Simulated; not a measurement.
Input

```yaml
crystal:
  lattice:
    - [-1.9565092298, 1.9625427896, 1.5865830019]
    - [1.9625427896, -1.9565092298, 1.5865830019]
    - [1.9523594554, 1.9523594554, -1.5792693138]
  atoms:
    - { symbol: Pa, position: [0.0, 0.0, 0.0] }
hamiltonian:
  xc: r2scan
  pseudopotentials:
    kind: paw
    paw:
      Pa: "pseudopotentials/Pa.paw"
basis:
  ecutwfc: 500
  fft_grid_basis: typed
kpoints:
  mp_grid: { grid: [21, 21, 19], shift: [0, 0, 0] }
magnetization:
  spin_polarized: false
scf:
  occupations: { method: fermi_dirac, width: 0.1 }
```

Output

```
band count auto-derived: 16 (N_el = 13.0; filled up to band 7; 11 by the electrons, moments and atoms)
Engine: dft, x86_64-unknown-linux-gnu
Pseudopotentials: kind: paw
Pseudopotential: Pa, paw, valence charge 13, recommended cutoff 500 eV (meta_gga) 
Functional definition: r2SCAN
  parameter k0 = 0.174
  parameter k1 = 0.065
  parameter a1 = 4.9479
  exchange = r2scan_x(k0 = k0, k1 = k1, a1 = a1)
  correlation = r2scan_c
Crystal: 1 atoms, lattice volume = 24.317 Å³
Basis set: ecut = 500 eV, 625 PW (Γ), exchange–correlation on 96×96×96 points (64 copies of the dense FFT grid, shifted against one another)
Bands: 16, of which v1, the nominal top of the filled ones, is band 7 counted from 1 (6 counted from 0)
Symmetry: 4 space group operations
Space group: C2/m (ITA 12), of the structure as read, at distance tolerance 2.9e-5 Å
k-points: 2200 of 8379
Non-local potential: Pa, projectors of the file, l = 0: 3, l = 1: 2, l = 2: 2, l = 3: 3
PAW form: soft (Blöchl's): semilocal exchange-correlation on the pseudo side does not see the compensation charge
PAW frozen core: Pa, regenerated for the run's functional (the file was generated under x = pbe(κ = 0.804, μ = 0.2195149727645171), c = pbe(β = 0.06672455060314922))
PAW one-centre angular grid: Pa, 2702 points (default); XC on 160 Gauss nodes
Initial density: superposition of atomic densities (chi_scale 0.1, normalization cell)
Initial wavefunctions: pseudopotential atomic-orbital guess
Functional: x = r2scan, c = r2scan; τ floored in thin density (d = 2e-4 eV/Å³)
SCF iter   1: F=—  HF=-13658.177130 eV  |F-HF|=—  |Δ(HF+E_count)|=         —  Δρ=6.58e-2  dr2=1.26e0  dr2_τ=1.58e-2  ethr=3.10e-3  ⟨swp⟩=5.8  Hψ=185020  notcnv=0  defer=27
SCF iter   2: F=—  HF=-13657.762587 eV  |F-HF|=—  |Δ(HF+E_count)|=   4.15e-1  Δρ=3.76e-2  dr2=4.13e-1  dr2_τ=9.96e-3  ethr=3.10e-3  ⟨swp⟩=3.0  Hψ=80152  notcnv=0  defer=2224
SCF iter   3: F=—  HF=-13657.599512 eV  |F-HF|=—  |Δ(HF+E_count)|=   1.63e-1  Δρ=2.63e-3  dr2=9.26e-4  dr2_τ=7.53e-5  ethr=3.10e-3  ⟨swp⟩=2.5  Hψ=66035  notcnv=0  defer=2224
SCF iter   4: F=—  HF=-13657.610080 eV  |F-HF|=—  |Δ(HF+E_count)|=         —  Δρ=6.84e-3  dr2=4.36e-3  dr2_τ=7.44e-4  ethr=7.12e-6  ⟨swp⟩=2.4  Hψ=78348  notcnv=0  defer=1247
Mixer restart at iter 4: flushing history
iteration 4: the lowest order of the open f orbitals that was found in this iteration's bands is taken; no other order was found there
SCF iter   5: F=—  HF=-13657.611294 eV  |F-HF|=—  |Δ(HF+E_count)|=   1.21e-3  Δρ=1.87e-3  dr2=3.56e-4  dr2_τ=1.88e-5  ethr=7.12e-6  ⟨swp⟩=2.0  Hψ=68523  notcnv=0  defer=1247
SCF iter   6: F=—  HF=-13657.611219 eV  |F-HF|=—  |Δ(HF+E_count)|=         —  Δρ=1.52e-3  dr2=6.00e-4  dr2_τ=7.40e-6  ethr=2.74e-6  ⟨swp⟩=2.0  Hψ=49839  notcnv=0  defer=1234
Mixer restart at iter 6: flushing history
SCF iter   7: F=—  HF=-13657.608185 eV  |F-HF|=—  |Δ(HF+E_count)|=   3.03e-3  Δρ=6.26e-4  dr2=5.29e-5  dr2_τ=7.21e-6  ethr=2.74e-6  ⟨swp⟩=2.0  Hψ=62944  notcnv=0  defer=1232
SCF iter   8: F=—  HF=-13657.608193 eV  |F-HF|=—  |Δ(HF+E_count)|=   7.66e-6  Δρ=7.99e-4  dr2=1.63e-4  dr2_τ=1.64e-6  ethr=4.07e-7  ⟨swp⟩=2.0  Hψ=48158  notcnv=0  defer=1224
SCF iter   9: F=—  HF=-13657.607427 eV  |F-HF|=—  |Δ(HF+E_count)|=   7.65e-4  Δρ=3.83e-4  dr2=1.87e-5  dr2_τ=2.15e-6  ethr=4.07e-7  ⟨swp⟩=2.0  Hψ=52456  notcnv=0  defer=1224
SCF iter  10: F=—  HF=-13657.606835 eV  |F-HF|=—  |Δ(HF+E_count)|=   5.92e-4  Δρ=2.92e-5  dr2=1.40e-7  dr2_τ=3.01e-9  ethr=1.44e-7  ⟨swp⟩=3.7  Hψ=66266  notcnv=0  defer=1209
SCF iter  11: F=-13657.606834 eV  HF=-13657.606834 eV  |F-HF|=1.16e-9  |Δ(HF+E_count)|=   1.33e-6  Δρ=9.26e-6  dr2=1.52e-8  dr2_τ=1.37e-10  ethr=7.69e-10  ⟨swp⟩=4.4  Hψ=161005  notcnv=0
SCF 1 converged in 11 iterations: F = -13657.606834 eV  dr2 = 1.52e-8
SCF converged after 11 iterations
Free energy (F): -13657.606834 eV
Harris-Foulkes:  -13657.606834 eV  (|F-HF|=1.16e-9)
Internal energy: -13657.538891 eV  (E = F + TS)
E sigma→0 (E₀):  -13657.572862 eV
Entropy (-TS):   -0.067943 eV (-67.943 meV/atom)
Fermi energy:    20.759123 eV
--- Per-component energies (eV) ---
  E_band       = 62.731264
  E_kinetic    = 252.648470
  E_local      = -269.183936  (includes V_loc(G=0)·N_el)
  E_nonlocal   = 186.269107
  E_hartree    = 88.821397
  E_xc         = -221.832545
  E_vxc        = -197.737799  (∫ρ·V_xc dr)
  E_paw        = -12483.630759  (= ΣΔE_a)
  E_vpaw       = -97.513957  (= ΣTr[D̂ρ^β])
  E_aug_tail   = 0.000002  (compensation charges beyond the density's cutoff)
  E_vtau       = 10.608387  (kinetic-family band-sum trace: ∫τ·v_τ [+ j·A + Jᵃ·Aᵃ] dr)
  E_ewald      = -1210.827571
  E_core_change = 0.196945  (= ΣΔE_core)
  E_smearing   = -0.067943  (= −TS)
  E_closure    = 0.000000  (closes the sum)
  Σ components = -13657.606834   (vs F -13657.606834, Δ=0.00e0)
--- Band table (eV; the first three rows and the last of 2200) ---
  k-point 0: bands = ["-22.4390", "3.4846", "3.5077", "4.0865", "16.0041", "20.2511", "20.2619", "20.4235", "21.5539", "22.8466", "22.8532", "23.4582", "24.0111", "24.0399", "24.3503", "24.3841"]
  k-point 1: bands = ["-22.4261", "3.3514", "3.4924", "4.0607", "16.1832", "20.0888", "20.2556", "20.6349", "21.5645", "22.8334", "22.8429", "23.4898", "23.6392", "24.0256", "24.3485", "24.8712"]
  k-point 2: bands = ["-22.3887", "2.9231", "3.5150", "3.9867", "16.6466", "19.9427", "20.2381", "20.9482", "21.5959", "22.8152", "22.8358", "23.2240", "23.5816", "24.0246", "24.2460", "25.6609"]
  k-point 2199: bands = ["-21.5165", "0.3619", "0.3857", "2.2966", "16.2598", "17.0518", "21.5225", "22.0418", "22.0520", "22.5441", "23.1828", "23.2006", "23.4665", "31.2532", "31.3436", "31.8357"]
```

Timing: the run behind this took 45 s (wall time) on 4 threads (processor not recorded). The program was a development build.
